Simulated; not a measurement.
in.yaml

```yaml
crystal:
  periodic: [false, false, false]
  atoms:
    - {symbol: P, position_ang: [0.000000, 0.000000, 2.021772]}
    - {symbol: Be, position_ang: [0.000000, 0.000000, -0.262443]}
    - {symbol: H, position_ang: [0.000000, 0.000000, -1.759329]}
basis:
  gaussian: {orbitals: def2-SVP}
correlation: {active_space: {window: {electrons: 4, orbitals: 5}, fixed_orbitals: true, states: [{multiplicity: 1, weights: [0.5, 1]}]}}
```

```sh
$ dft run in.yaml --threads 1 --pin off --events-out ev --progress --plain --max-ram 2393MiB
```

Log:

```
538 factors; integrals over basis functions are off by at most 2.0e-7 eV
mean field evaluation 1: about -9679.0463 eV, gradient 8.5e0 eV
mean field evaluation 2: about -9679.0482 eV, gradient 8.5e0 eV
mean field evaluation 4: about -9679.6120 eV, gradient 4.7e-1 eV
mean field evaluation 8: about -9679.6140 eV, gradient 2.5e-4 eV
mean field evaluation 16: about -9679.6139 eV, gradient 1.0e-1 eV
mean field evaluation 32: about -9679.6161 eV, gradient 2.5e-1 eV
mean field -9679.61397545 eV, -355.7192525198 hartree, gradient 1.1e-6 eV, S^2 0.000000; 3 other end points of the search recorded, 0 dependent functions left out
reference -9679.61397545 eV, -355.7192525198 hartree; 10, 10 occupied and 22, 22 virtual orbitals, 538 factors
state -9680.09807406 eV, -355.7370428155 hartree
state -9680.09418004 eV, -355.7368997130 hartree
Total energy: -9680.09547805 eV, -355.7369474138 hartree
```

The total printed last is the weighted mean of the 2 states, 0.003 eV above the lowest of them, and is no single state's energy.

Ran on 1 thread of Arm Neoverse V1, shared host: 0.21 s wall, 0.16 GiB peak host memory.
